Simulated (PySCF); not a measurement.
# SiHCl2 (SMILES Cl[SiH]Cl): levels of theory compared

Aim: a comparison of 6 runs (U-r2SCAN/STO-3G, U-wB97X-V/STO-3G, UB2PLYP/STO-3G, UM06-2X/STO-3G, UPBE0/STO-3G, NEVPT2(3,3)/STO-3G) of SiHCl2. Input form: a Python script.

The calculation is run with PySCF 2.14.0.

7 further runs of the same task are left out: 3 that didn't finish, 4 set aside as unsound or not needed.

## Step 1: The molecule

SiHCl2: 4 atoms, total charge 0, spin state doublet. SMILES: `Cl[SiH]Cl`. The Cl1–Si2 distance was set to 3.684 Å, away from the relaxed value. At this shape a bond of the SMILES string is far longer than usual.

Bond lengths: Si2–Cl3 2.047 Å, Si2–H4 1.488 Å. Angles: Cl3–Si2–H4 108.0°. A long bond or contact: Cl1–Si2 3.684 Å.

## Step 2: The energy at U-r2SCAN/STO-3G (run 1)

File calc.py:

```python
from pyscf import gto, dft

system = gto.M(
    atom='''
Cl    -5.884498     1.230956     2.722931
Si     0.354513    -0.782725     0.377945
Cl     0.474132    -0.531580    -3.480309
H      2.283167     0.978311     1.421830
''',
    unit='bohr',
    verbose=4,
    spin=1,
    basis='sto-3g',
    max_memory=1860,
    charge=0,
)

mf = dft.UKS(system)
mf.xc = 'r2scan'
mf.grids.level = 5
mf.conv_tol = 1e-10
mf.kernel()
if not mf.converged:
    mf = mf.newton().run(mf.mo_coeff, mf.mo_occ)

e_tot = mf.e_tot
print('Final energy', e_tot)
```

Started as:

```
$ OMP_NUM_THREADS=1 python calc.py
```

Output:

```text
PySCF version 2.14.0

[INPUT] num. atoms = 4
[INPUT] num. electrons = 49
[INPUT] charge = 0
[INPUT] spin (= nelec alpha-beta = 2S) = 1
[INPUT] symmetry False subgroup None
[INPUT] Mole.unit = bohr
[INPUT] Symbol           X                Y                Z      unit          X                Y                Z       unit  Magmom
[INPUT]  1 Cl    -3.113942239304   0.651393862845   1.440913032108 AA   -5.884498000000   1.230956000000   2.722931000000 Bohr   0.0
[INPUT]  2 Si     0.187600200575  -0.414200232417   0.199999880981 AA    0.354513000000  -0.782725000000   0.377945000000 Bohr   0.0
[INPUT]  3 Cl     0.250899849368  -0.281300021781  -1.841700209760 AA    0.474132000000  -0.531580000000  -3.480309000000 Bohr   0.0
[INPUT]  4 H      1.208199945125   0.517699886392   0.752400033802 AA    2.283167000000   0.978311000000   1.421830000000 Bohr   0.0

nuclear repulsion = 137.777091108252
number of shells = 16
number of NR pGTOs = 84
number of NR cGTOs = 28
basis = sto-3g
ecp = {}

[... 37 lines left out ...]
WARN: HOMO -0.224773212290321 >= LUMO -0.224773212290322
[... 12 lines left out ...]
WARN: beta  nocc = 24  HOMO -0.116110777158822 >= LUMO -0.115825899396383
[... 1 line left out ...]
WARN: HOMO -0.116110777158822 >= LUMO -0.115825899396383
[... 122 lines left out ...]
converged SCF energy = -1196.99100004105  <S^2> = 0.77081738  2S+1 = 2.0207102
Final energy -1196.9910000410507
```

It took 26 s on 1 thread of Arm Neoverse V1, shared host; peak memory 0.25 GiB.

## Step 3: The energy at U-wB97X-V/STO-3G (run 2)

File input.py:

```python
from pyscf import gto, dft

mol = gto.M(
    atom='Cl -3.113942 0.651394 1.440913; Si 0.187600 -0.414200 0.200000; Cl 0.250900 -0.281300 -1.841700; H 1.208200 0.517700 0.752400',
    verbose=3,
    basis='sto-3g',
    spin=1,
    max_memory=1860,
    charge=0,
)

mf = dft.UKS(mol)
mf.xc = 'wb97x-v'
mf.grids.level = 5
mf.nlcgrids.level = 1
mf.conv_tol = 1e-10
mf.kernel()
if not mf.converged:
    mf = mf.newton().run(mf.mo_coeff, mf.mo_occ)

energy = mf.e_tot
print(f'total energy: {energy:.8f} hartree')
```

Started as:

```
$ OMP_NUM_THREADS=1 python input.py
```

Output:

```text
WARN: HOMO -0.214980835190824 >= LUMO -0.214980835190826

WARN: HOMO -0.0495429234422699 >= LUMO -0.0494421836635928

converged SCF energy = -1196.880119416  <S^2> = 0.76669731  2S+1 = 2.0166282
total energy: -1196.88011942 hartree
```

It took 61 s on 1 thread of Arm Neoverse V1, shared host; peak memory 0.24 GiB.

Run 3 isn't shown in full; the table further down has it.

## Step 4: A single-point energy at UM06-2X/STO-3G (run 4)

File input.py:

```python
from pyscf import gto, dft

mol = gto.Mole()
mol.atom = [
    ('Cl', (-3.113942, 0.651394, 1.440913)),
    ('Si', (0.187600, -0.414200, 0.200000)),
    ('Cl', (0.250900, -0.281300, -1.841700)),
    ('H', (1.208200, 0.517700, 0.752400)),
]
mol.verbose = 3
mol.max_memory = 1860
mol.charge = 0
mol.basis = 'sto-3g'
mol.spin = 1
mol.build()

calc0 = dft.UKS(mol, xc='m06-2x')
calc0.grids.level = 5
calc0.conv_tol = 1e-10
calc0.kernel()
if not calc0.converged:
    calc0 = calc0.newton().run(calc0.mo_coeff, calc0.mo_occ)

e_final = calc0.e_tot
print('Final energy', e_final)
```

Started as:

```
$ OMP_NUM_THREADS=1 python input.py
```

Output:

```text
WARN: HOMO -0.218375651513331 >= LUMO -0.21837565151333

WARN: HOMO -0.00852679523267835 >= LUMO -0.00833696883712872

SCF not converged.
SCF energy = -1197.06173826547 after 50 cycles  <S^2> = 0.75002425  2S+1 = 2.0000243
converged SCF energy = -1197.06173826547  <S^2> = 0.75002425  2S+1 = 2.0000243
Final energy -1197.0617382654677
```

Wall time 40 s (1 thread of Arm Neoverse V1, shared host); peak memory 0.47 GiB.

Run 5 isn't shown in full; the table further down has it.

## Step 5: The energy at NEVPT2(3,3)/STO-3G (run 6)

File calc.py:

```python
import numpy
from pyscf import gto, scf, mp, mcscf, mrpt

molecule = gto.M(
    atom='Cl -3.113942 0.651394 1.440913; Si 0.187600 -0.414200 0.200000; Cl 0.250900 -0.281300 -1.841700; H 1.208200 0.517700 0.752400',
    basis='sto-3g',
    verbose=3,
    spin=1,
    max_memory=1860,
)

mf = scf.ROHF(molecule)
mf.conv_tol = 1e-10
mf.kernel()
if not mf.converged:
    mf = mf.newton().run(mf.mo_coeff, mf.mo_occ)

pt = mp.MP2(scf.addons.convert_to_uhf(mf)).run()
noons, natorbs = mcscf.addons.make_natural_orbitals(pt)
print('natural occupations', numpy.round(noons[:40], 4))
cas = mcscf.CASSCF(mf, 3, 3)
cas.fix_spin_(ss=0.75)
cas.natorb = True
cas.kernel(natorbs)
e_pt2 = mrpt.NEVPT(cas).kernel()
e_tot = cas.e_tot + e_pt2
print('E(%s) = %.9f' % ('NEVPT2', e_tot))
```

Started as:

```
$ OMP_NUM_THREADS=1 python calc.py
```

Output:

```text
SCF not converged.
SCF energy = -1195.26933275343
converged SCF energy = -1195.2893549605
E(UMP2) = -1195.32636638057  E_corr = -0.0370114200753665
E(SCS-UMP2) = -1195.33090579103  E_corr = -0.0415508305301522
natural occupations [2.     2.     2.     2.     2.     2.     2.     2.     2.     2.
 2.     2.     2.     2.     2.     1.9999 1.9998 1.9998 1.9997 1.9993
 1.9955 1.9917 1.9879 1.9815 1.     0.0162 0.015  0.0139]
CASSCF energy = -1195.30312104273
CASCI E = -1195.30312104273  E(CI) = -2.08014677430219  S^2 = 0.7500000
Sr    (-1)',   E = -0.00000373351983
Si    (+1)',   E = -0.00002763907135
Sijrs (0)  ,   E = -0.01754889069499
Sijr  (+1) ,   E = -0.00526666159615
Srsi  (-1) ,   E = -0.00092614332612
Srs   (-2) ,   E = -0.00265335508117
Sij   (+2) ,   E = -0.00092097534411
Sir   (0)' ,   E = -0.00037889714376
Nevpt2 Energy = -0.027726295777488
E(NEVPT2) = -1195.330847339
```

Run time: 1.9 s. Hardware: 1 thread of Arm Neoverse V1, shared host; peak memory 0.12 GiB.

## Step 6: The series

```csv
run,level,nlc grid,frozen core orbitals,energy (Eh),dipole moment (D) of the reference,HOMO energy (eV),LUMO energy (eV),wall time
1,U-r2SCAN/STO-3G,–,–,-1196.991000,4.26,-4.17,-3.72,26 s
2,U-wB97X-V/STO-3G,1,–,-1196.880119,2.36,-6.72,-1.64,61 s
3,UB2PLYP/STO-3G,–,15,-1196.556298,2.31,-4.96,-2.39,35 s
4,UM06-2X/STO-3G,–,–,-1197.061738,2.25,-5.05,-3.25,40 s
5,UPBE0/STO-3G,–,–,-1196.639247,3.52,-4.95,-3.20,14 s
6,"NEVPT2(3,3)/STO-3G",–,–,-1195.330847,2.63,–,–,1.9 s
```

## Step 7: What came out

| quantity | value |
| --- | --- |
| run 6: total energy | -1195.33085 Eh |
| run 6: dipole moment (Hartree–Fock density) | 2.63 D |

Over runs 1, 2, 3, 4, 5 the dipole moment (its size) runs from 2.25 D (UM06-2X/STO-3G) to 4.26 D (U-r2SCAN/STO-3G). Totals of different functionals can't be ranked against each other. In runs 1, 2, 3, 4, 5, 6 the basis is minimal, so the values are rough. All runs together took 3 min, the longest 61 s.
